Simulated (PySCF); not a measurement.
# H2O: NMR shifts at several levels of theory, part 2 of 2

PySCF 2.14.0. Atoms count from 0.

**8. Nuclear shieldings: LC-wPBE/MINI**

The job: settings as JSON, then the geometry in Å.

```
{"job": {"kind": "nmr", "xc": "LC-wPBE", "basis": "MINI", "pop": false}, "charge": 0, "multiplicity": 1}
O      0.004291     0.378521    -0.002555
H     -0.768585    -0.189524    -0.011120
H      0.775774    -0.191535     0.001121
```

Level: GIAO LC-wPBE/MINI NMR shielding, non-relativistic, gas phase.

What it wrote:

```text
coarse grid: 2328 points
cycle   1  E = -75.7388924408  dE =  2.837e-02  |g| = 3.512e-01  |ddm| = 1.750e+00
cycle   2  E = -75.7822690578  dE = -4.338e-02  |g| = 1.278e-01  |ddm| = 7.486e-01
cycle   3  E = -75.7872218420  dE = -4.953e-03  |g| = 9.676e-03  |ddm| = 1.649e-01
cycle   4  E = -75.7872761919  dE = -5.435e-05  |g| = 1.239e-03  |ddm| = 2.856e-02
cycle   5  E = -75.7872774432  dE = -1.251e-06  |g| = 2.872e-04  |ddm| = 4.312e-03
final grid: 21952 points
cycle   6  E = -75.7975019382  dE = -4.332e-06  |g| = 1.306e-03  |ddm| = 7.052e-03
cycle   7  E = -75.7975024208  dE = -4.826e-07  |g| = 4.414e-04  |ddm| = 2.457e-03
cycle   8  E = -75.7975024940  dE = -7.327e-08  |g| = 3.651e-05  |ddm| = 6.538e-04
cycle   9  E = -75.7975024954  dE = -1.328e-09  |g| = 3.331e-06  |ddm| = 1.711e-04
cycle  10  E = -75.7975024954  dE = -7.830e-12  |g| = 1.422e-08  |ddm| = 1.397e-05
converged SCF energy = -75.7975024954

GIAO shielding tensors (ppm)
atom      isotropic    diamagn.    paramagn.     s11        s22        s33       span
  0 O      381.026     382.694      -1.668    373.751    376.958    392.368     18.617
  1 H       30.632      26.692       3.941     24.127     26.103     41.666     17.539
  2 H       30.631      26.692       3.939     24.127     26.103     41.665     17.538
```

Wall time 0.19 s (1 thread of Intel Xeon at 2.30GHz, shared host).

In short: δ O0 0.0, H1 0.23 ppm (means over like atoms).

**9. Nuclear shieldings: HSE06/MINI**

The job: settings as JSON, then the geometry in Å.

```
{"job": {"kind": "nmr", "xc": "HSE06", "basis": "MINI", "pop": false}, "charge": 0, "multiplicity": 1}
O      0.004291     0.378521    -0.002555
H     -0.768585    -0.189524    -0.011120
H      0.775774    -0.191535     0.001121
```

With the program's defaults for keys left out, this is: GIAO HSE06/MINI NMR shielding, non-relativistic, gas phase.

What it wrote:

```text
coarse grid: 2328 points
cycle   1  E = -75.6918139258  dE =  1.249e-01  |g| = 4.251e-01  |ddm| = 1.713e+00
cycle   2  E = -75.7232600925  dE = -3.145e-02  |g| = 3.252e-01  |ddm| = 1.194e+00
cycle   3  E = -75.7598861856  dE = -3.663e-02  |g| = 2.001e-03  |ddm| = 5.042e-01
cycle   4  E = -75.7598877313  dE = -1.546e-06  |g| = 1.544e-04  |ddm| = 4.143e-03
final grid: 21952 points
cycle   5  E = -75.7672740720  dE = -2.396e-06  |g| = 2.707e-03  |ddm| = 9.201e-03
cycle   6  E = -75.7672752145  dE = -1.143e-06  |g| = 2.014e-03  |ddm| = 7.193e-03
cycle   7  E = -75.7672765861  dE = -1.372e-06  |g| = 3.570e-06  |ddm| = 3.046e-03
cycle   8  E = -75.7672765861  dE = -5.599e-12  |g| = 1.187e-07  |ddm| = 8.572e-06
converged SCF energy = -75.7672765861

GIAO shielding tensors (ppm)
atom      isotropic    diamagn.    paramagn.     s11        s22        s33       span
  0 O      376.251     382.285      -6.034    367.971    371.485    389.297     21.325
  1 H       30.668      26.574       4.094     24.207     26.224     41.573     17.366
  2 H       30.667      26.575       4.092     24.207     26.224     41.572     17.365
```

It took 0.21 s on 1 thread of Intel Xeon at 2.30GHz, shared host.

Key values: δ O0 0.0, H1 0.04 ppm (means over like atoms).

**10. Shielding tensors: revPBE/MINI**

The job: settings as JSON, then the geometry in Å.

```
{"job": {"kind": "nmr", "xc": "revPBE", "basis": "MINI", "pop": false}, "charge": 0, "multiplicity": 1}
O      0.004291     0.378521    -0.002555
H     -0.768585    -0.189524    -0.011120
H      0.775774    -0.191535     0.001121
```

Level: GIAO revPBE/MINI NMR shielding, non-relativistic, gas phase.

What it wrote:

```text
coarse grid: 2328 points
cycle   1  E = -75.7263288165  dE =  1.597e-01  |g| = 4.535e-01  |ddm| = 1.709e+00
cycle   2  E = -75.7219801582  dE =  4.349e-03  |g| = 4.772e-01  |ddm| = 1.510e+00
cycle   3  E = -75.8034070851  dE = -8.143e-02  |g| = 6.293e-03  |ddm| = 8.039e-01
cycle   4  E = -75.8034234563  dE = -1.637e-05  |g| = 9.925e-05  |ddm| = 1.373e-02
cycle   5  E = -75.8034234599  dE = -3.664e-09  |g| = 1.431e-05  |ddm| = 1.665e-04
final grid: 21952 points
cycle   6  E = -75.8111211215  dE = -1.744e-07  |g| = 3.020e-03  |ddm| = 8.721e-03
cycle   7  E = -75.8111209259  dE =  1.957e-07  |g| = 3.097e-03  |ddm| = 9.506e-03
cycle   8  E = -75.8111242626  dE = -3.337e-06  |g| = 9.144e-06  |ddm| = 4.875e-03
cycle   9  E = -75.8111242627  dE = -3.591e-11  |g| = 3.877e-08  |ddm| = 1.951e-05
converged SCF energy = -75.8111242627

GIAO shielding tensors (ppm)
atom      isotropic    diamagn.    paramagn.     s11        s22        s33       span
  0 O      362.652     381.654     -19.002    354.015    359.412    374.530     20.515
  1 H       30.979      26.661       4.318     24.635     26.950     41.353     16.717
  2 H       30.979      26.662       4.317     24.635     26.950     41.351     16.716
```

Run time: 0.12 s. Hardware: 1 thread of Intel Xeon at 2.30GHz, shared host.

Key values: δ O0 0.0, H1 -0.28 ppm (means over like atoms).

**11. NMR shieldings: OLYP/MINI**

The job: settings as JSON, then the geometry in Å.

```
{"job": {"kind": "nmr", "xc": "OLYP", "basis": "MINI", "pop": false}, "charge": 0, "multiplicity": 1}
O      0.004291     0.378521    -0.002555
H     -0.768585    -0.189524    -0.011120
H      0.775774    -0.191535     0.001121
```

Level: GIAO OLYP/MINI NMR shielding, non-relativistic, gas phase.

What it wrote:

```text
coarse grid: 2328 points
cycle   1  E = -75.7267195051  dE =  1.585e-01  |g| = 4.558e-01  |ddm| = 1.707e+00
cycle   2  E = -75.7227677926  dE =  3.952e-03  |g| = 4.787e-01  |ddm| = 1.523e+00
cycle   3  E = -75.8050828936  dE = -8.232e-02  |g| = 5.529e-03  |ddm| = 8.094e-01
cycle   4  E = -75.8050957303  dE = -1.284e-05  |g| = 1.154e-04  |ddm| = 1.233e-02
cycle   5  E = -75.8050957350  dE = -4.676e-09  |g| = 1.213e-05  |ddm| = 1.686e-04
final grid: 21952 points
cycle   6  E = -75.8108699276  dE = -4.375e-07  |g| = 2.539e-03  |ddm| = 9.698e-03
cycle   7  E = -75.8108698140  dE =  1.136e-07  |g| = 2.609e-03  |ddm| = 8.186e-03
cycle   8  E = -75.8108721975  dE = -2.384e-06  |g| = 3.857e-06  |ddm| = 4.117e-03
cycle   9  E = -75.8108721975  dE = -5.841e-12  |g| = 1.076e-07  |ddm| = 7.254e-06
converged SCF energy = -75.8108721975

GIAO shielding tensors (ppm)
atom      isotropic    diamagn.    paramagn.     s11        s22        s33       span
  0 O      361.077     381.733     -20.656    351.540    358.290    373.401     21.861
  1 H       30.921      26.571       4.350     24.571     26.923     41.270     16.699
  2 H       30.921      26.572       4.348     24.571     26.923     41.268     16.698
```

It took 0.18 s on 1 thread of Intel Xeon at 2.30GHz, shared host.

This run: δ O0 0.0, H1 -0.22 ppm (means over like atoms).

**12. Shielding tensors: HCTH407/MINI**

The job: settings as JSON, then the geometry in Å.

```
{"job": {"kind": "nmr", "xc": "HCTH407", "basis": "MINI", "pop": false}, "charge": 0, "multiplicity": 1}
O      0.004291     0.378521    -0.002555
H     -0.768585    -0.189524    -0.011120
H      0.775774    -0.191535     0.001121
```

Level: GIAO HCTH407/MINI NMR shielding, non-relativistic, gas phase.

What it wrote:

```text
coarse grid: 2328 points
cycle   1  E = -75.7377969253  dE =  1.567e-01  |g| = 4.591e-01  |ddm| = 1.705e+00
cycle   2  E = -75.7376383238  dE =  1.586e-04  |g| = 4.725e-01  |ddm| = 1.521e+00
cycle   3  E = -75.8179592301  dE = -8.032e-02  |g| = 6.322e-03  |ddm| = 7.995e-01
cycle   4  E = -75.8179765237  dE = -1.729e-05  |g| = 1.416e-04  |ddm| = 1.466e-02
cycle   5  E = -75.8179765308  dE = -7.105e-09  |g| = 9.635e-06  |ddm| = 2.146e-04
final grid: 21952 points
cycle   6  E = -75.8280726656  dE = -3.528e-07  |g| = 3.426e-03  |ddm| = 1.172e-02
cycle   7  E = -75.8280725827  dE =  8.292e-08  |g| = 3.463e-03  |ddm| = 1.093e-02
cycle   8  E = -75.8280767964  dE = -4.214e-06  |g| = 2.430e-06  |ddm| = 5.480e-03
cycle   9  E = -75.8280767964  dE = -2.373e-12  |g| = 1.685e-07  |ddm| = 4.555e-06
converged SCF energy = -75.8280767964

GIAO shielding tensors (ppm)
atom      isotropic    diamagn.    paramagn.     s11        s22        s33       span
  0 O      362.589     382.198     -19.609    354.651    358.862    374.255     19.604
  1 H       30.752      26.441       4.310     24.373     26.656     41.226     16.852
  2 H       30.751      26.442       4.309     24.373     26.656     41.224     16.851
```

Run time: 0.2 s. Hardware: 1 thread of Intel Xeon at 2.30GHz, shared host.

Key values: δ O0 0.0, H1 -0.08 ppm (means over like atoms).

**13. Nuclear shieldings: wB97X/MINI**

The job: settings as JSON, then the geometry in Å.

```
{"job": {"kind": "nmr", "xc": "wB97X", "basis": "MINI", "pop": false}, "charge": 0, "multiplicity": 1}
O      0.004291     0.378521    -0.002555
H     -0.768585    -0.189524    -0.011120
H      0.775774    -0.191535     0.001121
```

Level: GIAO wB97X/MINI NMR shielding, non-relativistic, gas phase.

What it wrote:

```text
coarse grid: 2328 points
cycle   1  E = -75.7646210559  dE =  3.608e-02  |g| = 3.559e-01  |ddm| = 1.743e+00
cycle   2  E = -75.8096640686  dE = -4.504e-02  |g| = 1.332e-01  |ddm| = 7.802e-01
cycle   3  E = -75.8151179354  dE = -5.454e-03  |g| = 8.968e-03  |ddm| = 1.756e-01
cycle   4  E = -75.8151632924  dE = -4.536e-05  |g| = 1.045e-03  |ddm| = 2.626e-02
cycle   5  E = -75.8151640608  dE = -7.684e-07  |g| = 2.319e-04  |ddm| = 3.195e-03
final grid: 21952 points
cycle   6  E = -75.8220163266  dE = -6.662e-06  |g| = 1.602e-03  |ddm| = 8.683e-03
cycle   7  E = -75.8220171300  dE = -8.034e-07  |g| = 5.998e-04  |ddm| = 3.320e-03
cycle   8  E = -75.8220172453  dE = -1.152e-07  |g| = 3.185e-05  |ddm| = 8.147e-04
cycle   9  E = -75.8220172461  dE = -8.595e-10  |g| = 4.281e-06  |ddm| = 1.335e-04
converged SCF energy = -75.8220172461

GIAO shielding tensors (ppm)
atom      isotropic    diamagn.    paramagn.     s11        s22        s33       span
  0 O      378.075     382.479      -4.404    370.591    372.914    390.721     20.130
  1 H       30.656      26.625       4.031     24.187     26.167     41.614     17.427
  2 H       30.656      26.626       4.029     24.187     26.167     41.613     17.426
```

It took 0.2 s on 1 thread of Intel Xeon at 2.30GHz, shared host.

Key values: δ O0 0.0, H1 0.21 ppm (means over like atoms).

**14. Comparing the runs: NMR shifts**

Isotropic shieldings (ppm), means over like atoms, with basis size and wall time:

| run | H1 | O0 | functions | time |
| --- | --- | --- | --- | --- |
| mPW1PW91/MINI | 30.65 | 375.9 | 7 | 0.12 s |
| WP04/MINI | 29.87 | 362.4 | 7 | 0.12 s |
| B97-2/MINI | 30.67 | 372.6 | 7 | 0.11 s |
| BHandHLYP/MINI | 30.50 | 383.6 | 7 | 0.11 s |
| CAM-B3LYP/MINI | 30.61 | 377.6 | 7 | 0.15 s |
| wB97X-D/MINI | 30.59 | 376.7 | 7 | 0.14 s |
| LC-wPBE/MINI | 30.63 | 381.0 | 7 | 0.19 s |
| HSE06/MINI | 30.67 | 376.3 | 7 | 0.21 s |
| revPBE/MINI | 30.98 | 362.7 | 7 | 0.12 s |
| OLYP/MINI | 30.92 | 361.1 | 7 | 0.18 s |
| HCTH407/MINI | 30.75 | 362.6 | 7 | 0.2 s |
| wB97X/MINI | 30.66 | 378.1 | 7 | 0.2 s |

**15. Outcome**

The summary covers parts 1 to 2.

| quantity | value |
| --- | --- |
| 1H shifts against TMS (mPW1PW91/MINI, means over atoms taken as alike) | 0.07 ppm |
| shieldings of O (mPW1PW91/MINI) | O0 375.9 ppm |
| range of the shielding of O0 | 361.1 to 383.6 ppm |
| property runs in this session | 12, of which 0 failed and 12 gave unsound results |

Single values in the summary come from the first run of each kind that ended normally (mPW1PW91/MINI), which need not be the best level. A minimal basis gives no usable values, so read them as a test of settings alone. At mPW1PW91/MINI: The largest span, 21 ppm, is at O0, where the paramagnetic term is -6 ppm. In ppm, O0 moves most: its shielding spreads over 22.5 ppm, from 361.1 (OLYP/MINI) to 383.6 (BHandHLYP/MINI). 
